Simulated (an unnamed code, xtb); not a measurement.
Two isomers of C2HClN2S

We compare I, `Clc1ncns1`, a singlet, with II, `Clc1cnsn1`, a singlet. Both are isolated molecules in the gas phase, relaxed with B3LYP/def2-SVP.

Runs give these differences E(II) − E(I): GFN2-xTB +7.07 kJ/mol; HF/STO-3G +15.87 kJ/mol (at GFN2-xTB geometries); r2SCAN-D4/def2-SVP +23.24 kJ/mol (at GFN2-xTB geometries).

Problem. Estimate E(II) − E(I) at the level CCSD(T)/def2-SVP + ΔMP2/def2-TZVPP.

Solution. Calculated at CCSD(T)/def2-SVP + ΔMP2/def2-TZVPP: E(II) − E(I) = +8.08 kJ/mol, so structure I lies lower.

How the difference moves with the method:

| level | geometry | E(II) − E(I) (kJ/mol) | departure from the last row (kJ/mol) | job, with rough time for the two |
| --- | --- | --- | --- | --- |
| GFN2-xTB | GFN2-xTB | +7.07 | −1.00 | optimisation |
| HF/STO-3G | GFN2-xTB | +15.87 | +7.80 | single point, 0.32 s |
| r2SCAN-D4/def2-SVP | GFN2-xTB | +23.24 | +15.17 | single point, 2.3 s |
| B3LYP/def2-SVP | B3LYP/def2-SVP | +20.39 | +12.31 | optimisation, 22 s |
| HF/def2-SVP | B3LYP/def2-SVP | +31.67 | +23.59 | part of the CCSD(T) run |
| MP2/def2-SVP | B3LYP/def2-SVP | +17.48 | +9.41 | part of the CCSD(T) run |
| CCSD(T)/def2-SVP | B3LYP/def2-SVP | +22.28 | +14.20 | single point |
| CCSD(T)/def2-SVP + ΔMP2/def2-TZVPP | B3LYP/def2-SVP | +8.08 |  | single point, 20 s |

As drawn, II has 1 C∷C, 1 N∷S in place of 1 C∷N, 1 C∷S (∷ is an aromatic bond).

The levels shown agree on the order. The largest departure from CCSD(T)/def2-SVP + ΔMP2/def2-TZVPP is that of HF/def2-SVP, 23.59 kJ/mol. The last row adds to CCSD(T) the change of the MP2 difference between the two basis sets, here −14.20 kJ/mol, a large step that makes the value less sure.

With harmonic frequencies from B3LYP/def2-SVP (ideal gas, rigid rotor, one conformer each, 298.15 K, 1 atm): the zero-point term adds −0.88 kJ/mol; ΔH is +7.16 and ΔG +7.28 kJ/mol.

The correlated steps freeze 14 core orbitals. Run with the unnamed code, xtb 6.7.1; the last row on 2 threads of Intel(R) Xeon(R) Platinum 8488C (Sapphire Rapids) on a shared host.
